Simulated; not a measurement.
bcc Cs was calculated with HSE06 (plane waves, PAW).

A relaxed, unreconstructed slab of the (111) face has 6 atoms, two equal faces of 67.809 Å² each and an energy of -34053.5607 eV. A bulk cell of 3 atoms with the same orientation and in-plane k mesh has -17027.1099 eV. Energies are extrapolated to zero smearing.

Run with plane-wave cutoff 500 eV, 4×4×1 k mesh (along the axes of the cell as run), Fermi–Dirac smearing 0.1 eV, scalar-relativistic PAW data made under PBE.

Worked out: γ = (E_slab − N E_bulk per atom)/2A = [-34053.5607 − 6 × (-17027.1099/3)]/(2 × 67.809) = 0.0049 eV/Å². With 16.022 J/m² per eV/Å² this is 0.08 J/m², or 0.33 eV per surface cell and face.

Note: exact exchange on metals is sensitive to the k mesh and can open a false gap; the run warned that its exchange threshold was loose for the stress.
